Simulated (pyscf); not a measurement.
A first-order saddle from PySCF, ωB97X-D3(BJ)/def2-SVP:

```xyz
9

C      0.8335     0.0865     0.3590
Ge    -1.6716     0.2572     0.7881
H      1.9814    -0.3406     0.5075
H      0.3546    -0.5677     1.1138
H      0.6204    -0.1342    -0.6915
H      0.9286     1.1466     0.6138
H     -1.5761     0.3186     2.3663
H     -1.9671    -1.2964     0.7339
Cl     3.4666    -0.9295     0.7358
```
Charge 0, spin multiplicity 2.

Surface: doublet, charge 0. Lowest wavenumbers (cm⁻¹): 977i, 66, 70, 99, 223.

### Question
Name the species on either side of this saddle.

### Answer
H₃C–GeH₂• + HCl ⇌ CH₄ + GeH₂ [singlet] + Cl•, a concerted fragmentation read from left to right: C–Ge, Cl–H broken and C–H formed. At ωB97M-D3(BJ)/def2-TZVP it lies +50.7 kcal/mol from the left side and +1.1 kcal/mol from the right (each side as separated species at their lowest minima found). On the product side the descent ends in a complex, 4.9 kcal/mol under the separated species and 4.1 kcal/mol under the saddle at ωB97X-D3(BJ)/def2-TZVP. This is the saddle that the search found; another between the same sides may lie lower. Left out: the spin-orbit lowering of Cl. Elements up to Kr have no core potential and no relativistic terms here.
